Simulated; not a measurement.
## Redistribution: C3H8O + C4H10O → C3H8O2 + C4H10

Species: C3H8O (1-propanol) `CCCO`, singlet; C4H10O (2-methyl-1-propanol) `CC(C)CO`, singlet; C3H8O2 (1,3-propanediol) `OCCCO`, singlet; C4H10 `CC(C)C`, singlet. The partners trade H for OH; both sit on C, so the bond types are kept.

Shapes, held fixed at every level: PBE0-D4/def2-TZVP. Flexible molecules stand in one conformer, not always the lowest. Programs: an electronic-structure code. Electronic energies: no zero-point or thermal term.

| level | kind | ΔE (kJ/mol) | less CCSD(T)/CBS estimate | core time (sum over the molecules) |
| --- | --- | --- | --- | --- |
| PBE-D4/def2-TZVPP | GGA | +2.5 | -0.1 | 31 s |
| B3LYP-D4/def2-TZVPP | global hybrid | +1.7 | -0.9 | 50 s |
| PBE0-D4/def2-TZVPP | global hybrid | +2.5 | -0.1 | 31 s |
| wB97M-V/def2-TZVPP | range-separated hybrid | +2.3 | -0.3 | 1.9 min |
| MP2/def2-TZVPP | perturbation theory | +2.5 | -0.1 | – |
| CCSD(T)/def2-TZVPP | coupled cluster or CI | +2.4 | -0.2 | 33 min |
| CCSD(T)/CBS estimate | coupled cluster or CI | +2.6 | 0.0 | 39 min |

The highest level, CCSD(T)/CBS estimate, gives ΔE = +2.6 kJ/mol; the levels span +1.7 to +2.6. That is about zero within the method's error. The column of differences is taken from that level and isn't an error. No measured value is set beside it here. The CBS estimate extrapolates MP2 from def2-TZVPP and def2-QZVPP and adds CCSD(T) − MP2 in the triple-zeta set, cores frozen. Core time is wall time times threads, on shared x86 and Arm servers, and rough.

Timing: 23 of the runs behind this (inputs of 12 to 15 atoms) needed 1.4 s to 6.7 min of wall time each (median 4.6 s), on 2 to 4 threads of various Arm Neoverse and Intel Xeon processors (where recorded). Among them: PBE-D4/def2-TZVPP single point (4 runs), 1.5 to 2.8 s each; CCSD(T)/def2-TZVPP single point (4 runs), 37 s to 6.7 min each. Each time covers all that its run computed. Some hosts were shared, so the times are rough. The program was a development build.
